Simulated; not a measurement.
# One shape, several levels: singlet [BH2]+

Aim: a comparison of 6 runs (B2PLYP/3-21G, SVWN5/3-21G, wB97X/3-21G, CAM-B3LYP/6-311G**, wB97M-V/6-311G**, MP2/6-311G**) of singlet [BH2]+. 

The results are computed with an electronic-structure code.

58 further runs of the same task are left out: 58 set aside as unsound or not needed.

## (1) The molecule

[BH2]+: 3 atoms, total charge +1, spin state singlet. SMILES of the parent species: `[BH2]`. Geometry: relaxed at GFN2-xTB. That shape belongs to the parent species and isn't relaxed for this state.

Bond lengths: B1–H2 1.159 Å, B1–H3 1.159 Å. Angles: H2–B1–H3 128.4°.

## (2) The energy at B2PLYP/3-21G (run 1)

Input file job.yaml:

```yaml
crystal:
  periodic: [false, false, false]
  atoms:
    - {symbol: B, position_ang: [0.262840, -0.166230, 0.128640]}
    - {symbol: H, position_ang: [0.280020, 0.985320, 0.260980]}
    - {symbol: H, position_ang: [-0.542860, -0.819090, -0.389630]}
basis:
  gaussian: {orbitals: 3-21G.json}
total_charge: 1
magnetization: {spin_polarized: false, initial_magnetization: 0}
hamiltonian: {xc: {name: B2PLYP}}
correlation: {frozen_orbitals: {B: 1, H: 0}}
accuracy: high
```

The basis set 3-21G is read from a file made from the Basis Set Exchange's data (not shown).

Run with:

```
$ dft run job.yaml --threads 1 --pin off --max-ram 2610MiB --events-out events.jsonl --progress --plain --runs-dir runs
```

Log:

```text
Warning: RAYON_NUM_THREADS=1 ignored (pool sized by the plan → 1); use --threads N
Functional definition: B2PLYP
  name "B2PLYP"
  parameter a = 0.53
  parameter c = 0.27
  exchange = (1 - a)*b88_x + a*exact_x
  correlation = (1 - c)*lyp_c + c*(mp2_os + mp2_ss)
250 factors; integrals over basis functions are off by at most 1.0e-8 eV
mean field evaluation 1: about -690.7588 eV, gradient 6.7e0 eV
mean field evaluation 2: about -690.7358 eV, gradient 6.8e0 eV
mean field evaluation 4: about -690.9036 eV, gradient 1.6e-1 eV
mean field evaluation 8: about -690.9035 eV, gradient 1.6e-4 eV
mean field evaluation 16: about -690.9035 eV, gradient 4.9e-9 eV
mean field -690.90353773 eV, -25.3902367004 hartree, gradient 4.9e-9 eV, S^2 0.000000; 0 other end points of the search recorded, 0 dependent functions left out
1 core orbitals not correlated: weight in the atoms' cores, before any rotation towards them, 1.000 or more for the frozen orbitals, at most 0.000 for the correlated occupied ones
reference -690.90355245 eV, -25.3902372411 hartree; 2, 2 occupied and 10, 10 virtual orbitals, 250 factors
second order -1.25929588 eV of doubles, -0.00000000 eV of singles
Total energy: -691.24356233 eV, -25.4027323740 hartree
```

Run time: 0.48 s. Hardware: 1 thread of Arm Neoverse V1, shared host.

## (3) A single-point energy at SVWN5/3-21G (run 2)

Changes to job.yaml since step 2:

```diff
@@ -9,5 +9,3 @@
 total_charge: 1
-magnetization: {spin_polarized: false, initial_magnetization: 0}
-hamiltonian: {xc: {name: B2PLYP}}
-correlation: {frozen_orbitals: {B: 1, H: 0}}
+hamiltonian: {xc: {name: SVWN5}}
 accuracy: high
```

The basis set 3-21G is read from a file made from the Basis Set Exchange's data (not shown).

Run with:

```
$ dft run job.yaml --threads 1 --pin off --max-ram 2610MiB --events-out events.jsonl --progress --plain --runs-dir runs
```

Log:

```text
Warning: RAYON_NUM_THREADS=1 ignored (pool sized by the plan → 1); use --threads N
Functional definition: SVWN5
  name "SVWN5"
  exchange = slater_x
  correlation = vwn5_c
250 factors; integrals over basis functions are off by at most 1.0e-8 eV
mean field evaluation 1: about -682.4937 eV, gradient 1.3e1 eV
mean field evaluation 2: about -683.1111 eV, gradient 6.1e0 eV
mean field evaluation 4: about -683.3139 eV, gradient 1.6e-1 eV
mean field evaluation 8: about -683.2870 eV, gradient 2.3e-4 eV
mean field -683.28697424 eV, -25.1103331549 hartree, gradient 4.4e-8 eV, S^2 0.000000; 0 other end points of the search recorded, 0 dependent functions left out
reference -683.28697591 eV, -25.1103332161 hartree; 3, 3 occupied and 10, 10 virtual orbitals, 250 factors
Total energy: -683.28697591 eV, -25.1103332161 hartree
```

Wall time 0.24 s (1 thread of Arm Neoverse V1, shared host).

Runs 3 to 4 aren't shown in full; the table further down has their settings and results.

## (4) A single-point energy at wB97M-V/6-311G(d,p) (run 5)

Input file molecule.yaml:

```yaml
crystal:
  periodic: [false, false, false]
  atoms:
    - symbol: B
      position_ang: [0.262840, -0.166230, 0.128640]
    - symbol: H
      position_ang: [0.280020, 0.985320, 0.260980]
    - symbol: H
      position_ang: [-0.542860, -0.819090, -0.389630]
basis:
  gaussian: {orbitals: 6-311G_st__st_.json}
total_charge: 1
magnetization: {spin_polarized: false, initial_magnetization: 0}
hamiltonian: {xc: {name: wB97M-V}}
accuracy: high
```

The basis set 6-311G** is read from a file made from the Basis Set Exchange's data (not shown).

Run with:

```
$ dft run molecule.yaml --threads 1 --pin off --max-ram 2610MiB --events-out events.jsonl --progress --plain --runs-dir runs
```

Log (excerpt; [...] marks lines left out):

```text
Warning: RAYON_NUM_THREADS=1 ignored (pool sized by the plan → 1); use --threads N
Functional definition: wB97M-V
  name "wB97M-V"
[...]
  gx(w, u) = 1 - cx + cx01*u + cx10*w
  gss(w, u) = css00 + css04*u^4 + css10*w + css20*w^2 + css43*w^4*u^3
  gos(w, u) = cos00 + cos10*w + (cos20 + cos21*u)*w^2 + (cos60 + cos61*u)*w^6
[...]
      + integral(e_c_pw_mod_opposite_spin*gos(b97_w_opposite, b97_u_opposite)) + vv10(b, c)
533 factors; integrals over basis functions are off by at most 6.2e-9 eV
157 factors; integrals over basis functions are off by at most 1.7e-9 eV
[...]
mean field -696.01273983 eV, -25.5779964143 hartree, gradient 7.7e-8 eV, S^2 0.000000; 0 other end points of the search recorded, 0 dependent functions left out
reference -696.01274300 eV, -25.5779965308 hartree; 3, 3 occupied and 27, 27 virtual orbitals, 533 factors
Total energy: -696.01274300 eV, -25.5779965308 hartree
```

Wall time 4.8 s (1 thread of Arm Neoverse V1, shared host); peak memory 0.15 GiB.

## (5) The energy at MP2/6-311G(d,p) (run 6)

Input file in.yaml:

```yaml
crystal:
  periodic: [false, false, false]
  atoms:
    - symbol: B
      position_ang: [0.262840, -0.166230, 0.128640]
    - symbol: H
      position_ang: [0.280020, 0.985320, 0.260980]
    - symbol: H
      position_ang: [-0.542860, -0.819090, -0.389630]
basis:
  gaussian: {orbitals: 6-311G_st__st_.json}
total_charge: 1
correlation: {method: mp2, frozen_orbitals: {B: 1, H: 0}}
accuracy: high
```

The basis set 6-311G** is read from a file made from the Basis Set Exchange's data (not shown).

Run with:

```
$ dft run in.yaml --threads 1 --pin off --max-ram 2610MiB --events-out events.jsonl --progress --plain --runs-dir runs
```

Log:

```text
Warning: RAYON_NUM_THREADS=1 ignored (pool sized by the plan → 1); use --threads N
Functional definition: HF
  name "HF"
  exchange = exact_x
  correlation = 0
533 factors; integrals over basis functions are off by at most 6.2e-9 eV
mean field evaluation 1: about -691.9252 eV, gradient 9.3e0 eV
mean field evaluation 2: about -691.9247 eV, gradient 9.3e0 eV
mean field evaluation 4: about -692.2647 eV, gradient 3.6e-1 eV
mean field evaluation 8: about -692.2656 eV, gradient 3.2e-8 eV
mean field -692.26562958 eV, -25.4402926524 hartree, gradient 8.1e-9 eV, S^2 0.000000; 0 other end points of the search recorded, 0 dependent functions left out
1 core orbitals not correlated: weight in the atoms' cores, before any rotation towards them, 1.000 or more for the frozen orbitals, at most 0.000 for the correlated occupied ones
reference -692.26562958 eV, -25.4402926524 hartree; 2, 2 occupied and 27, 27 virtual orbitals, 533 factors
second order -1.64486326 eV of doubles, -0.00000000 eV of singles
Total energy: -693.91049283 eV, -25.5007402622 hartree
```

Run time: 0.14 s. Hardware: 1 thread of Arm Neoverse V1, shared host.

## (6) The series

| run | level | frozen core orbitals | energy (Eh) | wall time |
| --- | --- | --- | --- | --- |
| 1 | B2PLYP/3-21G | 1 | -25.402732 | 0.48 s |
| 2 | SVWN5/3-21G | – | -25.110333 | 0.24 s |
| 3 | wB97X/3-21G | – | -25.433792 | 1.5 s |
| 4 | CAM-B3LYP/6-311G** | – | -25.573699 | 0.66 s |
| 5 | wB97M-V/6-311G** | – | -25.577997 | 4.8 s |
| 6 | MP2/6-311G** | 1 | -25.500740 | 0.14 s |

## (7) Outcome

```
                                         quantity         value
                              run 6: total energy  -25.50074 Eh
run 6: correlation energy (1 core orbital frozen)     -60.4 mEh
```

**Reading.** Totals of different functionals can't be ranked against each other. All runs together took 7.8 s, the longest 4.8 s.
